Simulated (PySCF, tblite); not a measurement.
# COS: fragmentation of the cation, part 3 of 3

tblite 0.8.0 and PySCF 2.14.0. Atoms count from 0.

### 21 Single point (COS+ (doublet)): wavefunction

Geometry: PBE0-D3(BJ)/def2-SVP, that of another charge or spin state.

The job: settings as JSON, then the geometry in Å.

```
{"job": {"kind": "sp", "xc": "MP2", "basis": "ma-def2-TZVP", "grid": 2}, "charge": 1, "multiplicity": 2}
O     -1.285176     0.115596    -0.012499
C     -0.128888     0.103038    -0.008365
S      1.434642     0.086036    -0.002770
```

With the program's defaults for keys left out, this is: wavefunction single point, frozen core, gas phase.

Output:

```text
final grid: 34168 points
cycle   1  E = -509.9586252095  dE = -3.940e-02  |g| = 9.150e-02  |ddm| = 3.274e-01
cycle   2  E = -509.9628299848  dE = -4.205e-03  |g| = 5.848e-02  |ddm| = 1.230e-01
cycle   3  E = -509.9645492266  dE = -1.719e-03  |g| = 2.872e-02  |ddm| = 3.533e-02
cycle   4  E = -509.9655115493  dE = -9.623e-04  |g| = 1.727e-02  |ddm| = 2.455e-02
cycle   5  E = -509.9664660678  dE = -9.545e-04  |g| = 1.329e-02  |ddm| = 3.178e-02
cycle   6  E = -509.9672112140  dE = -7.451e-04  |g| = 1.107e-02  |ddm| = 2.678e-02
cycle   7  E = -509.9683097839  dE = -1.099e-03  |g| = 7.172e-03  |ddm| = 5.329e-02
cycle   8  E = -509.9687456377  dE = -4.359e-04  |g| = 2.191e-03  |ddm| = 5.007e-02
cycle   9  E = -509.9687500652  dE = -4.427e-06  |g| = 1.138e-03  |ddm| = 5.023e-03
cycle  10  E = -509.9687572959  dE = -7.231e-06  |g| = 4.194e-04  |ddm| = 7.296e-03
cycle  11  E = -509.9687577804  dE = -4.844e-07  |g| = 1.856e-04  |ddm| = 1.253e-03
cycle  12  E = -509.9687579004  dE = -1.201e-07  |g| = 1.238e-04  |ddm| = 5.908e-04
cycle  13  E = -509.9687579662  dE = -6.582e-08  |g| = 8.920e-05  |ddm| = 5.684e-04
cycle  14  E = -509.9687580003  dE = -3.409e-08  |g| = 5.332e-05  |ddm| = 3.149e-04
cycle  15  E = -509.9687580134  dE = -1.307e-08  |g| = 2.121e-05  |ddm| = 2.504e-04
cycle  16  E = -509.9687580148  dE = -1.437e-09  |g| = 9.654e-06  |ddm| = 7.569e-05
converged SCF energy = -509.9687580148
E(HF, exact integrals) = -509.9688661727
E(MP2) = -510.4520980993
```

Wall time 3.9 s (1 thread of Arm Neoverse V1, shared host); peak memory 0.51 GiB.

### 22 Single point (COS): wavefunction

Geometry: PBE0-D3(BJ)/def2-SVP, that of another charge or spin state.

The job: settings as JSON, then the geometry in Å.

```
{"job": {"kind": "sp", "xc": "MP2", "basis": "ma-def2-TZVP", "grid": 2}, "charge": 0, "multiplicity": 1}
O     -1.284203     0.114756    -0.025367
C     -0.154041     0.101115    -0.016893
S      1.478534     0.081416    -0.004646
```

With the program's defaults for keys left out, this is: wavefunction single point, frozen core, gas phase.

Output:

```text
final grid: 34168 points
cycle   1  E = -510.2311639836  dE =  5.561e-01  |g| = 6.728e-01  |ddm| = 1.536e+00
cycle   2  E = -510.2776729352  dE = -4.651e-02  |g| = 5.596e-01  |ddm| = 6.176e-01
cycle   3  E = -510.3375880124  dE = -5.992e-02  |g| = 4.563e-02  |ddm| = 2.785e-01
cycle   4  E = -510.3382459584  dE = -6.579e-04  |g| = 2.342e-02  |ddm| = 5.061e-02
cycle   5  E = -510.3383921226  dE = -1.462e-04  |g| = 5.888e-03  |ddm| = 2.153e-02
cycle   6  E = -510.3384097707  dE = -1.765e-05  |g| = 2.548e-03  |ddm| = 7.594e-03
cycle   7  E = -510.3384134113  dE = -3.641e-06  |g| = 6.853e-04  |ddm| = 4.854e-03
cycle   8  E = -510.3384138055  dE = -3.943e-07  |g| = 1.299e-04  |ddm| = 1.999e-03
cycle   9  E = -510.3384138196  dE = -1.409e-08  |g| = 3.082e-05  |ddm| = 3.733e-04
cycle  10  E = -510.3384138201  dE = -4.901e-10  |g| = 7.789e-06  |ddm| = 6.738e-05
converged SCF energy = -510.3384138201
E(HF, exact integrals) = -510.3385338785
E(MP2) = -510.8759895472
```

It took 2.2 s on 1 thread of Arm Neoverse V1, shared host; peak memory 0.51 GiB.

### 23 Single point (COS+ (doublet), O=C=[S+]): wavefunction

Geometry: PBE0-D3(BJ)/def2-SVP.

The job: settings as JSON, then the geometry in Å.

```
{"job": {"kind": "sp", "xc": "MP2", "basis": "ma-def2-TZVP", "grid": 2}, "charge": 1, "multiplicity": 2}
O     -1.284203     0.114756    -0.025367
C     -0.154041     0.101115    -0.016893
S      1.478534     0.081416    -0.004646
```

Method: wavefunction single point, frozen core, gas phase.

Output:

```text
final grid: 34168 points
cycle   1  E = -509.9679750820  dE = -4.051e-02  |g| = 1.007e-01  |ddm| = 3.439e-01
cycle   2  E = -509.9717582150  dE = -3.783e-03  |g| = 6.915e-02  |ddm| = 1.320e-01
cycle   3  E = -509.9736618818  dE = -1.904e-03  |g| = 2.313e-02  |ddm| = 3.737e-02
cycle   4  E = -509.9742094176  dE = -5.475e-04  |g| = 1.223e-02  |ddm| = 2.044e-02
cycle   5  E = -509.9745705327  dE = -3.611e-04  |g| = 8.086e-03  |ddm| = 2.123e-02
cycle   6  E = -509.9747634070  dE = -1.929e-04  |g| = 6.623e-03  |ddm| = 1.231e-02
cycle   7  E = -509.9750204822  dE = -2.571e-04  |g| = 5.157e-03  |ddm| = 1.956e-02
cycle   8  E = -509.9752785429  dE = -2.581e-04  |g| = 2.718e-03  |ddm| = 3.158e-02
cycle   9  E = -509.9753344565  dE = -5.591e-05  |g| = 8.736e-04  |ddm| = 1.889e-02
cycle  10  E = -509.9753370171  dE = -2.561e-06  |g| = 4.224e-04  |ddm| = 2.903e-03
cycle  11  E = -509.9753376566  dE = -6.395e-07  |g| = 2.370e-04  |ddm| = 1.520e-03
cycle  12  E = -509.9753378906  dE = -2.340e-07  |g| = 1.379e-04  |ddm| = 7.377e-04
cycle  13  E = -509.9753379769  dE = -8.625e-08  |g| = 7.820e-05  |ddm| = 4.504e-04
cycle  14  E = -509.9753380018  dE = -2.497e-08  |g| = 4.469e-05  |ddm| = 2.891e-04
cycle  15  E = -509.9753380062  dE = -4.401e-09  |g| = 1.301e-05  |ddm| = 1.420e-04
converged SCF energy = -509.9753380062
E(HF, exact integrals) = -509.9754537799
E(MP2) = -510.4648362029
```

Run time: 3.8 s. Hardware: 1 thread of Arm Neoverse V1, shared host; peak memory 0.51 GiB.

### 24 Fragmentation of the cation: MP2/ma-def2-TZVP

This step combines the energies above: geometries from PBE0-D3(BJ)/def2-SVP, zero-point and thermal terms from PBE0-D3(BJ)/def2-SVP.

The job: settings as JSON, then the geometry in Å.

```
{"job": {"kind": "ms", "cap": 5, "geom": {"xc": "PBE0", "basis": "def2-SVP", "d3": "d3bj", "grid": 1}, "hess": 1, "level": {"xc": "MP2", "basis": "ma-def2-TZVP"}}, "charge": 0, "multiplicity": 1}
O     -1.285176     0.115596    -0.012499
C     -0.128888     0.103038    -0.008365
S      1.434642     0.086036    -0.002770
```

Output:

```text
fragmentation thresholds of the radical cation, MP2/ma-def2-TZVP // PBE0-D3(BJ)/def2-SVP
```

It took 12 s on 1 thread of Arm Neoverse V1, shared host; peak memory 0.51 GiB.

From this job:

| quantity | value |
| --- | --- |
| vertical ionisation | 11.70 eV |
| adiabatic ionisation | 11.33 eV |

No fragmentation channel was computed in this job.

### 25 Single point (COS): HF/ma-def2-TZVP

Geometry: PBE0-D3(BJ)/def2-SVP.

The job: settings as JSON, then the geometry in Å.

```
{"job": {"kind": "sp", "xc": "HF", "basis": "ma-def2-TZVP", "grid": 2}, "charge": 0, "multiplicity": 1}
O     -1.285176     0.115596    -0.012499
C     -0.128888     0.103038    -0.008365
S      1.434642     0.086036    -0.002770
```

Output:

```text
final grid: 34168 points
cycle   1  E = -510.2377935688  dE =  6.028e-01  |g| = 6.660e-01  |ddm| = 1.539e+00
cycle   2  E = -510.2803013575  dE = -4.251e-02  |g| = 5.634e-01  |ddm| = 5.905e-01
cycle   3  E = -510.3391872909  dE = -5.889e-02  |g| = 4.708e-02  |ddm| = 2.707e-01
cycle   4  E = -510.3397828310  dE = -5.955e-04  |g| = 2.453e-02  |ddm| = 5.022e-02
cycle   5  E = -510.3399359199  dE = -1.531e-04  |g| = 5.351e-03  |ddm| = 2.173e-02
cycle   6  E = -510.3399483888  dE = -1.247e-05  |g| = 2.034e-03  |ddm| = 6.191e-03
cycle   7  E = -510.3399504781  dE = -2.089e-06  |g| = 6.034e-04  |ddm| = 3.468e-03
cycle   8  E = -510.3399507308  dE = -2.527e-07  |g| = 1.263e-04  |ddm| = 1.522e-03
cycle   9  E = -510.3399507421  dE = -1.129e-08  |g| = 2.238e-05  |ddm| = 3.330e-04
cycle  10  E = -510.3399507424  dE = -2.603e-10  |g| = 5.634e-06  |ddm| = 5.126e-05
converged SCF energy = -510.3399507424
```

It took 0.41 s on 1 thread of Arm Neoverse V1, shared host; peak memory 0.36 GiB.

### 26 Single point (COS+ (doublet)): HF/ma-def2-TZVP

Geometry: PBE0-D3(BJ)/def2-SVP, that of another charge or spin state.

The job: settings as JSON, then the geometry in Å.

```
{"job": {"kind": "sp", "xc": "HF", "basis": "ma-def2-TZVP", "grid": 2}, "charge": 1, "multiplicity": 2}
O     -1.285176     0.115596    -0.012499
C     -0.128888     0.103038    -0.008365
S      1.434642     0.086036    -0.002770
```

Output:

```text
final grid: 34168 points
cycle   1  E = -509.9586252095  dE = -3.940e-02  |g| = 9.150e-02  |ddm| = 3.274e-01
cycle   2  E = -509.9628299848  dE = -4.205e-03  |g| = 5.848e-02  |ddm| = 1.230e-01
cycle   3  E = -509.9645492266  dE = -1.719e-03  |g| = 2.872e-02  |ddm| = 3.533e-02
cycle   4  E = -509.9655115493  dE = -9.623e-04  |g| = 1.727e-02  |ddm| = 2.455e-02
cycle   5  E = -509.9664660678  dE = -9.545e-04  |g| = 1.329e-02  |ddm| = 3.178e-02
cycle   6  E = -509.9672112140  dE = -7.451e-04  |g| = 1.107e-02  |ddm| = 2.678e-02
cycle   7  E = -509.9683097839  dE = -1.099e-03  |g| = 7.172e-03  |ddm| = 5.329e-02
cycle   8  E = -509.9687456377  dE = -4.359e-04  |g| = 2.191e-03  |ddm| = 5.007e-02
cycle   9  E = -509.9687500652  dE = -4.427e-06  |g| = 1.138e-03  |ddm| = 5.023e-03
cycle  10  E = -509.9687572959  dE = -7.231e-06  |g| = 4.194e-04  |ddm| = 7.296e-03
cycle  11  E = -509.9687577804  dE = -4.844e-07  |g| = 1.856e-04  |ddm| = 1.253e-03
cycle  12  E = -509.9687579004  dE = -1.201e-07  |g| = 1.238e-04  |ddm| = 5.908e-04
cycle  13  E = -509.9687579662  dE = -6.582e-08  |g| = 8.920e-05  |ddm| = 5.684e-04
cycle  14  E = -509.9687580003  dE = -3.409e-08  |g| = 5.332e-05  |ddm| = 3.149e-04
cycle  15  E = -509.9687580134  dE = -1.307e-08  |g| = 2.121e-05  |ddm| = 2.504e-04
cycle  16  E = -509.9687580148  dE = -1.437e-09  |g| = 9.654e-06  |ddm| = 7.569e-05
converged SCF energy = -509.9687580148
```

It took 0.76 s on 1 thread of Arm Neoverse V1, shared host; peak memory 0.36 GiB.

### 27 Single point (COS): HF/ma-def2-TZVP

Geometry: PBE0-D3(BJ)/def2-SVP, that of another charge or spin state.

The job: settings as JSON, then the geometry in Å.

```
{"job": {"kind": "sp", "xc": "HF", "basis": "ma-def2-TZVP", "grid": 2}, "charge": 0, "multiplicity": 1}
O     -1.284203     0.114756    -0.025367
C     -0.154041     0.101115    -0.016893
S      1.478534     0.081416    -0.004646
```

Output:

```text
final grid: 34168 points
cycle   1  E = -510.2311639836  dE =  5.561e-01  |g| = 6.728e-01  |ddm| = 1.536e+00
cycle   2  E = -510.2776729352  dE = -4.651e-02  |g| = 5.596e-01  |ddm| = 6.176e-01
cycle   3  E = -510.3375880124  dE = -5.992e-02  |g| = 4.563e-02  |ddm| = 2.785e-01
cycle   4  E = -510.3382459584  dE = -6.579e-04  |g| = 2.342e-02  |ddm| = 5.061e-02
cycle   5  E = -510.3383921226  dE = -1.462e-04  |g| = 5.888e-03  |ddm| = 2.153e-02
cycle   6  E = -510.3384097707  dE = -1.765e-05  |g| = 2.548e-03  |ddm| = 7.594e-03
cycle   7  E = -510.3384134113  dE = -3.641e-06  |g| = 6.853e-04  |ddm| = 4.854e-03
cycle   8  E = -510.3384138055  dE = -3.943e-07  |g| = 1.299e-04  |ddm| = 1.999e-03
cycle   9  E = -510.3384138196  dE = -1.409e-08  |g| = 3.082e-05  |ddm| = 3.733e-04
cycle  10  E = -510.3384138201  dE = -4.901e-10  |g| = 7.789e-06  |ddm| = 6.738e-05
converged SCF energy = -510.3384138201
```

Run time: 0.41 s. Hardware: 1 thread of Arm Neoverse V1, shared host; peak memory 0.36 GiB.

### 28 Single point (COS+ (doublet), O=C=[S+]): HF/ma-def2-TZVP

Geometry: PBE0-D3(BJ)/def2-SVP.

The job: settings as JSON, then the geometry in Å.

```
{"job": {"kind": "sp", "xc": "HF", "basis": "ma-def2-TZVP", "grid": 2}, "charge": 1, "multiplicity": 2}
O     -1.284203     0.114756    -0.025367
C     -0.154041     0.101115    -0.016893
S      1.478534     0.081416    -0.004646
```

Output:

```text
final grid: 34168 points
cycle   1  E = -509.9679750820  dE = -4.051e-02  |g| = 1.007e-01  |ddm| = 3.439e-01
cycle   2  E = -509.9717582150  dE = -3.783e-03  |g| = 6.915e-02  |ddm| = 1.320e-01
cycle   3  E = -509.9736618818  dE = -1.904e-03  |g| = 2.313e-02  |ddm| = 3.737e-02
cycle   4  E = -509.9742094176  dE = -5.475e-04  |g| = 1.223e-02  |ddm| = 2.044e-02
cycle   5  E = -509.9745705327  dE = -3.611e-04  |g| = 8.086e-03  |ddm| = 2.123e-02
cycle   6  E = -509.9747634070  dE = -1.929e-04  |g| = 6.623e-03  |ddm| = 1.231e-02
cycle   7  E = -509.9750204822  dE = -2.571e-04  |g| = 5.157e-03  |ddm| = 1.956e-02
cycle   8  E = -509.9752785429  dE = -2.581e-04  |g| = 2.718e-03  |ddm| = 3.158e-02
cycle   9  E = -509.9753344565  dE = -5.591e-05  |g| = 8.736e-04  |ddm| = 1.889e-02
cycle  10  E = -509.9753370171  dE = -2.561e-06  |g| = 4.224e-04  |ddm| = 2.903e-03
cycle  11  E = -509.9753376566  dE = -6.395e-07  |g| = 2.370e-04  |ddm| = 1.520e-03
cycle  12  E = -509.9753378906  dE = -2.340e-07  |g| = 1.379e-04  |ddm| = 7.377e-04
cycle  13  E = -509.9753379769  dE = -8.625e-08  |g| = 7.820e-05  |ddm| = 4.504e-04
cycle  14  E = -509.9753380018  dE = -2.497e-08  |g| = 4.469e-05  |ddm| = 2.891e-04
cycle  15  E = -509.9753380062  dE = -4.401e-09  |g| = 1.301e-05  |ddm| = 1.420e-04
converged SCF energy = -509.9753380062
```

It took 0.71 s on 1 thread of Arm Neoverse V1, shared host; peak memory 0.36 GiB.

### 29 Fragmentation of the cation: HF/ma-def2-TZVP

This step combines the energies above: geometries from PBE0-D3(BJ)/def2-SVP, zero-point and thermal terms from PBE0-D3(BJ)/def2-SVP.

The job: settings as JSON, then the geometry in Å.

```
{"job": {"kind": "ms", "cap": 5, "geom": {"xc": "PBE0", "basis": "def2-SVP", "d3": "d3bj", "grid": 1}, "hess": 1, "level": {"xc": "HF", "basis": "ma-def2-TZVP"}}, "charge": 0, "multiplicity": 1}
O     -1.285176     0.115596    -0.012499
C     -0.128888     0.103038    -0.008365
S      1.434642     0.086036    -0.002770
```

Output:

```text
fragmentation thresholds of the radical cation, HF/ma-def2-TZVP // PBE0-D3(BJ)/def2-SVP
```

Run time: 2.4 s. Hardware: 1 thread of Arm Neoverse V1, shared host; peak memory 0.36 GiB.

Key values:

| quantity | value |
| --- | --- |
| vertical ionisation | 10.10 eV |
| adiabatic ionisation | 9.90 eV |

No fragmentation channel was computed in this job.

### 30 Summary of results

The summary covers parts 1 to 3.

| quantity | value |
| --- | --- |
| strongest single infrared mode (GFN2-xTB) | 2198 cm⁻¹, 937 km/mol |
| zero-point energy (GFN2-xTB) | 5.7 kcal/mol |
| point group | Cinfv |
| rotational constants (main isotopes) | 6.09, 6.09 GHz |
| vertical ionisation (step 14, B3LYP-D3(BJ)/def2-TZVP) | 11.29 eV |
| adiabatic ionisation (step 14, B3LYP-D3(BJ)/def2-TZVP) | 11.17 eV |
| vertical ionisation (step 19, CCSD(T)/ma-def2-TZVP) | 11.17 eV |
| adiabatic ionisation (step 19, CCSD(T)/ma-def2-TZVP) | 11.02 eV |
| vertical ionisation (step 24, MP2/ma-def2-TZVP) | 11.70 eV |
| adiabatic ionisation (step 24, MP2/ma-def2-TZVP) | 11.33 eV |
| vertical ionisation (step 29, HF/ma-def2-TZVP) | 10.10 eV |
| adiabatic ionisation (step 29, HF/ma-def2-TZVP) | 9.90 eV |

In words: No mode is imaginary among the 4: a minimum at this level. The strongest single mode, at 2198 cm⁻¹, moves mainly C1. Unscaled tight-binding wavenumbers are off by several per cent, some by more. Its intensities can rank the bands wrongly. Relaxing lowered the energy by 0.018 eV in 2 steps; the close pair that moved most is C1–S2, from 1.539 to 1.564 Å (PBE0/def2-SVP). In steps 16, 21, 26 the state is spin-contaminated. Hartree-Fock lacks correlation, so its bond and fragment energies are far off.
